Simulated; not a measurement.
# BClH3P, SMILES PBCl: a composite energy at a relaxed geometry

With the Python package of the program (0.2.0).

Notebook, run cell by cell (the value of a cell's last expression is shown):

```python
import itertools

import dft as az
from ase.data import atomic_numbers, covalent_radii
import numpy as np
```

```python
geometry = (
    az.Crystal.molecule()
    .atom("P", [-1.0134, -0.307, -0.606])
    .atom("B", [0.7656, 0.2177, -0.0774])
    .atom("Cl", [2.1381, -1.0112, -0.1198])
    .atom("H", [-1.2308, -1.1116, 0.5838])
    .atom("H", [-1.6342, 0.8889, -0.0629])
    .atom("H", [0.9747, 1.3232, 0.2823])
)
```

```python
calculation = geometry.calculation().basis(gaussian="def2-SVP").functional("b3lyp", dispersion="d4")
symbols = [site.symbol for site in geometry.cartesian_sites]
start = np.array([site.position_ang for site in geometry.cartesian_sites], dtype=float)
r = calculation.relax(force_tolerance=0.01, max_steps=100).run(threads=1, pin="off").report
end = np.array(r["positions_ang"])
# pairs closer than 1.2 times the sum of covalent radii, before or after
radius = [covalent_radii[atomic_numbers[s]] for s in symbols]
span = lambda where, i, j: np.linalg.norm(where[i] - where[j])
bonded = [(i, j) for i, j in itertools.combinations(range(len(symbols)), 2) if min(span(start, i, j), span(end, i, j)) < 1.2 * (radius[i] + radius[j])]
print("pair        before    after (A)")
for i, j in bonded:
    print(f"{symbols[i]}{i}-{symbols[j]}{j}".ljust(10), f"{span(start, i, j):8.4f} {span(end, i, j):8.4f}")
for first, second in list(itertools.combinations(bonded, 2)):
    shared = set(first) & set(second)
    if shared and symbols[(j := shared.pop())] != "H":
        i, k = sorted((set(first) | set(second)) - {j})
        u, v = end[i] - end[j], end[k] - end[j]
        angle = np.degrees(np.arccos(np.clip(u @ v / np.linalg.norm(u) / np.linalg.norm(v), -1, 1)))
        print(f"final angle {symbols[i]}{i}-{symbols[j]}{j}-{symbols[k]}{k}: {angle:.2f} deg")
```

    pair        before    after (A)
    P0-B1        1.9286   1.8970
    P0-H3        1.4527   1.4220
    P0-H4        1.4528   1.4229
    B1-Cl2       1.8428   1.7575
    B1-H5        1.1812   1.2025
    final angle B1-P0-H3: 100.91 deg
    final angle B1-P0-H4: 98.96 deg
    final angle P0-B1-Cl2: 121.60 deg
    final angle P0-B1-H5: 120.38 deg
    final angle H3-P0-H4: 98.51 deg
    final angle Cl2-B1-H5: 117.59 deg

```python
minimum = az.Crystal.molecule()
for symbol, place in zip(symbols, end):
    minimum = minimum.atom(symbol, place.tolist())
at_minimum = minimum.calculation()
# MP2 extrapolated to the basis limit, plus the small-basis difference CCSD(T) - MP2
level = lambda method, basis: at_minimum.basis(gaussian=basis).correlation(method).run(threads=1, pin="off").report
small, large, cluster = level("mp2", "cc-pVDZ"), level("mp2", "cc-pVTZ"), level("ccsd_t", "cc-pVDZ")
corr = lambda each: (each["free_energy_ev"] - each["reference_energy_ev"]) / 27.211386246
mp2_limit = (27 * corr(large) - 8 * corr(small)) / 19
pieces = {"HF / cc-pVTZ": large["reference_energy_ev"] / 27.211386246, "MP2 correlation, DZ-TZ limit": mp2_limit, "CCSD(T) - MP2 / cc-pVDZ": corr(cluster) - corr(small)}
for name, value in pieces.items():
    print(f"{name:32s} {value:14.6f} Ha")
print(f"{'sum':32s} {sum(pieces.values()):14.6f} Ha")
print("T1 diagnostic", round(cluster["correlation"]["coupled_cluster"]["t1_diagnostic"], 4))
```

    HF / cc-pVTZ                        -826.741210 Ha
    MP2 correlation, DZ-TZ limit          -0.488315 Ha
    CCSD(T) - MP2 / cc-pVDZ               -0.055447 Ha
    sum                                 -827.284973 Ha
    T1 diagnostic 0.0152

Notes:
- Total energies depend on the basis set; only differences at equal settings carry meaning.
- The sum leaves out core correlation, relativity, the Hartree-Fock basis error and zero-point energy; a DZ-TZ extrapolation is rough.
- b3lyp holds the VWN-RPA fit, as in Gaussian; the form of ORCA and Turbomole is b3lyp5.
- Inner cores stay frozen, so this is valence correlation.
- For Al to Cl the sets with a tight d function, cc-pV(X+d)Z, are usual.
- An extrapolation from small basis sets is rough.
- Wall time of the script: 33 s on 1 thread of Intel(R) Xeon(R) Platinum 8259CL CPU @ 2.50GHz (Skylake/Cascade Lake) (shared host), peak memory 0.3 GiB.
